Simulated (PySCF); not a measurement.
**Static response to an electric field**

C₅H₅N.
Numbering: `[N:1]#[C:2][C@:3]12[CH2:4][C@H:5]1[CH2:6]2` (hydrogens: H7, H8 on C4; H9 on C5; H10, H11 on C6)

Structure used (GFN2-xTB), in Å, numbered top down from 1:
```
atom  x, y, z in Å
N1    -2.4505    0.6056   -3.5709
C2    -1.8961    0.2524   -2.6293
C3    -1.2369   -0.2092   -1.4957
C4    -1.6425   -0.2557   -0.0445
C5    -0.3802    0.4301   -0.4379
C6     0.1819   -0.6678   -1.2730
H7    -1.5834   -1.2123    0.4623
H8    -2.4816    0.3541    0.2666
H9    -0.0594    1.4407   -0.3002
H10    0.3289   -1.6442   -0.8253
H11    0.9198   -0.4140   -2.0237
```

Level: PBE0/def2-SVPD (PySCF), static field, nuclei fixed, core orbitals frozen in the response. The polarisability tensor in these axes (au):

```
x   58.57 -4.51  9.35
y   -4.51 48.59 -5.12
z    9.35 -5.12 68.89
```

**Question.** Diagonalise the tensor; give its mean and Δα, where Δα² is half the sum of the squared differences of the eigenvalues.

**Answer.** Principal values 46.71, 53.29 and 76.05 au; mean 58.68 au = 8.70 Å³ = 9.68 × 10⁻⁴⁰ C²·m²/J; Δα = 26.67 au (45 % of the mean).

**Question.** What is the dipole moment, and where does it point?

**Answer.** (2.27, -0.67, 3.59) D, 4.30 D in size, pointing from the negative to the positive side. Measured along this direction, the outermost atoms are N1 at the negative end and H10 and H7 at the positive end.

**Question.** Find the Langevin capture rate constant for H3O+ (19.018 u) meeting this molecule (79.042 u), k = 2.342 × 10⁻⁹ cm³/s × √(α in Å³ / reduced mass in u).

**Answer.** The reduced mass is 15.33 u, so k = 1.76 × 10⁻⁹ cm³/s. The formula leaves out the permanent dipole, which adds to the capture rate.

**Question.** What would n − 1 = 2πNα be for an ideal gas of these molecules at 400 K and 1 atm, electronic part alone?

**Answer.** N = p/kT = 1.8347 × 10¹⁹ cm⁻³, so n − 1 = 2π × N × 8.70 × 10⁻²⁴ cm³ = 1002 × 10⁻⁶ at long wavelengths.

**Question.** What depolarisation ratio follows for Rayleigh scattering of linearly polarised light, taking the static tensor?

**Answer.** ρ = 3Δα²/(45ᾱ² + 4Δα²) = 2133.7/(154975 + 2844.9) = 0.0135.

Geometry: GFN2-xTB; no solvent, vibrations or thermal averaging.

These values come from a run that also computed excited states. The run took 22 s wall (grids of density and orbitals included) on one thread, Arm Neoverse V1 (aarch64) (shared host), and the process peaked at 0.70 GiB of memory.
